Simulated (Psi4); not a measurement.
# C3H3 (cyclopropenyl radical) at U-wB97M-V/def2-SVPD

What is the energy change on altering one bond length of C3H3 (cyclopropenyl radical) at U-wB97M-V/def2-SVPD? 

Program for the calculation: Psi4 1.11.

3 further runs of the same task are left out: 3 set aside as unsound or not needed.

## 1. The structure to begin with

C3H3: 6 atoms, total charge 0, spin state doublet. As SMILES, `[CH]1C=C1`. The coordinates come from a PBE0-D4/def2-TZVP relaxation.

Bond lengths: C1–C2 1.451 Å, C1–C3 1.451 Å, C2–C3 1.307 Å, C1–H4 1.090 Å, C2–H5 1.077 Å, C3–H6 1.077 Å. Angles: C1–C2–C3 63.2°, C2–C1–C3 53.5°, C1–C3–C2 63.2°, C1–C2–H5 148.3°, C3–C2–H5 148.5°, C2–C1–H4 129.6°, C3–C1–H4 129.6°, C1–C3–H6 148.3°, C2–C3–H6 148.5°.

## 2. A single-point energy at U-wB97M-V/def2-SVPD

Input file c3h3.py:

```python
import psi4

psi4.set_memory(1600000000)
psi4.set_num_threads(1)
psi4.set_output_file('run.log', False)

geom = psi4.geometry("""
0 2
C     -0.672510    -0.511460    -0.389220
C      0.569550     0.236690    -0.449260
C      0.154530    -0.120620     0.737460
H     -1.684210    -0.200530    -0.649440
H      1.315420     0.727680    -1.051860
H      0.317210    -0.131770     1.802310
symmetry c1
no_reorient
no_com
""")

options = {'basis': 'def2-SVPD', 'reference': 'uks', 'puream': True, 'e_convergence': 1e-09, 'd_convergence': 1e-08, 'scf_type': 'pk', 'dft_radial_points': 99, 'dft_spherical_points': 590, 'maxiter': 100}
psi4.set_options(options)

E = psi4.energy("wb97m-v")
print(f'total energy {E:.8f} hartree = {E * 27.211386:.5f} eV')
```

Launch:

```
python c3h3.py
```

run.log:

```text
[...]
  Running in c1 symmetry.
[...]
  Nuclear repulsion =   58.270541790479662
[...]
  Multiplicity = 2
[...]
  Nalpha       = 11
  Nbeta        = 10
[...]
    Number of basis functions: 84
[...]
   @UKS iter   1:  -115.72724145418918   -3.65443e-01   4.59618e-03 DIIS/ADIIS
[...]
   @UKS iter  13:  -115.81465886386454   -1.87583e-12   2.68191e-09 DIIS
[...]
   @S^2 Observed:                7.527467207E-01
[...]
    Orbital Energies [Eh]
    ---------------------
    Alpha Occupied:
       1A    -10.394752     2A    -10.393650     3A    -10.374280
       4A     -1.016220     5A     -0.696770     6A     -0.686977
       7A     -0.618961     8A     -0.503150     9A     -0.444049
      10A     -0.421063    11A     -0.250861
    Alpha Virtual:
      12A      0.064870    13A      0.075029    14A      0.087987
      15A      0.106666    16A      0.173005    17A      0.199707
      18A      0.211834    19A      0.218919    20A      0.220915
      21A      0.267514    22A      0.270311    23A      0.290828
      24A      0.298813    25A      0.305680    26A      0.326014
[...]
  @UKS Final Energy:  -115.81465886386454
   => Energetics <=
    Nuclear Repulsion Energy =             58.2705417904796619
    One-Electron Energy =                -269.4287291800906701
    Two-Electron Energy =                 107.3094082267057701
    DFT Exchange-Correlation Energy =     -12.0499169618643229
    Empirical Dispersion Energy =           0.0000000000000000
    VV10 Nonlocal Energy =                  0.0840372609050393
    Total Energy =                       -115.8146588638645369
[...]
 Multipole Moments:
 ------------------------------------------------------------------------------------
     Multipole            Electronic (a.u.)      Nuclear  (a.u.)        Total (a.u.)
 ------------------------------------------------------------------------------------
 L = 1.  Multiply by 2.5417464519 to convert [e a0] to [Debye]
 Dipole X            :         -0.1851518            0.4872470            0.3020951
 Dipole Y            :          4.1951063           -3.7359130            0.4591933
 Dipole Z            :          1.1984245           -0.9545196            0.2439049
 Magnitude           :                                                    0.6013398
[...]
```

Standard output:

```text
total energy -115.81465886 hartree = -3151.47739 eV
```

It took 2.1 min on 1 thread of Intel Xeon 6975P-C (Granite Rapids), shared host; peak memory 1 GiB.

## 3. The distorted shape at the same level

Input file job.json:

```json
{
  "schema_name": "qcschema_input",
  "schema_version": 1,
  "molecule": {
    "schema_name": "qcschema_molecule",
    "schema_version": 2,
    "symbols": ["C", "C", "C", "H", "H", "H"],
    "geometry": [0.25868083, -1.43660004, -0.34210468, 2.60583406, -0.02280144, -0.45556384, 1.82155992, -0.69801948, 1.78701195, -3.18269564, -0.37894678, -1.22726373, 4.01532408, 0.90503519, -1.5943128, 2.12898057, -0.71908992, 3.79928681],
    "molecular_charge": 0,
    "molecular_multiplicity": 2,
    "fix_symmetry": "c1"
  },
  "driver": "energy",
  "model": {
    "method": "wb97m-v",
    "basis": "def2-SVPD"
  },
  "keywords": {
    "reference": "uks",
    "puream": true,
    "e_convergence": 1e-09,
    "d_convergence": 1e-08,
    "scf_type": "pk",
    "dft_radial_points": 99,
    "dft_spherical_points": 590,
    "maxiter": 100
  }
}
```

Launch:

```
psi4 --qcschema job.json -n 1 --memory 1600MB
```

stdout:

```text
[...]
  Running in c1 symmetry.
[...]
  Nuclear repulsion =   56.210196771162771
[...]
  Multiplicity = 2
[...]
  Nalpha       = 11
  Nbeta        = 10
[...]
    Number of basis functions: 84
[...]
   @UKS iter   1:  -115.59169443057328   -4.86160e-01   4.86670e-03 DIIS/ADIIS
[...]
   @UKS iter  16:  -115.72435299831704   -5.88329e-12   7.38648e-09 DIIS
[...]
   @S^2 Observed:                7.791324747E-01
[...]
    Orbital Energies [Eh]
    ---------------------
    Alpha Occupied:
       1A    -10.423126     2A    -10.422041     3A    -10.413362
       4A     -1.043077     5A     -0.710287     6A     -0.697850
       7A     -0.577338     8A     -0.496386     9A     -0.435211
      10A     -0.410050    11A     -0.282537
    Alpha Virtual:
      12A      0.045853    13A      0.061101    14A      0.064284
      15A      0.079628    16A      0.137957    17A      0.166621
      18A      0.202997    19A      0.205190    20A      0.216013
      21A      0.241185    22A      0.259406    23A      0.267702
      24A      0.282695    25A      0.296142    26A      0.304578
[...]
  @UKS Final Energy:  -115.72435299831704
   => Energetics <=
    Nuclear Repulsion Energy =             56.2101967711627708
    One-Electron Energy =                -264.9519056472858551
    Two-Electron Energy =                 104.8847521131055771
    DFT Exchange-Correlation Energy =     -11.9516553047847083
    Empirical Dispersion Energy =           0.0000000000000000
    VV10 Nonlocal Energy =                  0.0842590694851695
    Total Energy =                       -115.7243529983170447
[...]
 Multipole Moments:
 ------------------------------------------------------------------------------------
     Multipole            Electronic (a.u.)      Nuclear  (a.u.)        Total (a.u.)
 ------------------------------------------------------------------------------------
 L = 1.  Multiply by 2.5417464519 to convert [e a0] to [Debye]
 Dipole X            :          2.0161763           -0.7892042            1.2269720
 Dipole Y            :         -0.4311933            0.8990194            0.4678261
 Dipole Z            :          0.5753282           -0.0053239            0.5700043
 Magnitude           :                                                    1.4315120
[...]
```

The result, in JSON:

```text
{
 "driver": "energy",
 "model": {
  "method": "wb97m-v",
  "basis": "def2-SVPD"
 },
 "success": true,
 "return_result": -115.72435299831704,
 "properties": {
  "calcinfo_nbasis": 84,
  "calcinfo_nmo": 84,
  "calcinfo_nalpha": 11,
  "calcinfo_nbeta": 10,
  "calcinfo_natom": 6,
  "nuclear_repulsion_energy": 56.21019677116277,
  "return_energy": -115.72435299831704,
  "scf_one_electron_energy": -264.95190564728586,
  "scf_two_electron_energy": 104.88475211310558,
  "scf_vv10_energy": 0.08425906948516952,
  "scf_xc_energy": -11.951655304784708,
  "scf_dipole_moment": [1.2269720251794811, 0.4678260983497449, 0.5700042878657412],
  "scf_total_energy": -115.72435299831704,
  "scf_iterations": 16
 }
}
```

Wall time 2.3 min (1 thread of Intel Xeon 6975P-C (Granite Rapids), shared host); peak memory 1 GiB.

## 4. Summary of results

At U-wB97M-V/def2-SVPD:

```
                                                         quantity          value
                                        first shape: total energy  -115.81466 Eh
                                       first shape: dipole moment         1.53 D
                  first shape: HOMO energy (highest over α and β)       -6.83 eV
                   first shape: LUMO energy (lowest over α and β)        1.33 eV
                                                first shape: ⟨S²⟩          0.753
                                    distorted shape: total energy  -115.72435 Eh
                                   distorted shape: dipole moment         3.64 D
              distorted shape: HOMO energy (highest over α and β)       -7.69 eV
               distorted shape: LUMO energy (lowest over α and β)        0.45 eV
                                            distorted shape: ⟨S²⟩          0.779
energy change with the C1–H4 bond stretched from 1.090 to 1.962 Å       2.457 eV
```

**Reading.** With the C1–H4 bond stretched from 1.090 to 1.962 Å the energy rises by 2.46 eV (57 kcal/mol). The first shape isn't relaxed at this level, so the change isn't measured from a minimum.
